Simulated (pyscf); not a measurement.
Optimised with ωB97X-D3(BJ)/def2-SVP in PySCF. Correlated levels are frozen-core, on RHF or UHF. ΔMP2 is the change of the MP2 total energy from the triple- to the quadruple-zeta basis.

PBE/def2-TZVP puts the barrier of `[O]=[Ga][OH]` + `[OH2]` → `[OH][Ga]([OH])[OH]` (addition across a multiple bond or ene-type step; singlet surface; H–O broken, H–O, Ga–O formed) at -0.64 eV and the reaction energy at -2.53 eV, from the separated reactants. What do r²SCAN/def2-TZVP, M06-2X/def2-TZVP, CCSD(T)/def2-TZVPP + ΔMP2(QZVPP) give on the same structures?

r²SCAN: ΔE‡ = -0.74 eV, ΔE = -2.86 eV; M06-2X: ΔE‡ = -0.84 eV, ΔE = -3.28 eV; CCSD(T): ΔE‡ = -0.56 eV, ΔE = -2.88 eV. PBE's barrier lies among them. Its reaction energy lies over all of them, by 0.33 to 0.74 eV. On the reactant side the descent ends in an adduct with a Ga–O contact, 0.76 eV under the separated species and 0.07 eV under the saddle at ωB97X-D3(BJ)/def2-TZVP. At PBE, r²SCAN, M06-2X and CCSD(T) the saddle lies under the separated reactants, which points to a path from their complex (located at ωB97X-D3(BJ) alone). All four values are single points on the ωB97X-D3(BJ) saddle; each level's own saddle may lie elsewhere. What is counted as formed (Ga–O) is already present as a longer contact in the reactant adduct; forming that adduct is a step of its own. At ωB97X-D3(BJ)/def2-TZVP the barrier from the zero used here is -0.69 eV. One saddle was located; it need not be the lowest between these sides. The CCSD(T) − MP2 part came from the unnamed code, without density fitting, on the same reference. The frozen core leaves the outer d or s,p core shells of the metals and heavy elements correlated in the MP2 and CC values, and def2-TZVPP describes them poorly, which can shift differences by a few kcal/mol. Elements up to Kr have no core potential and no relativistic terms here.
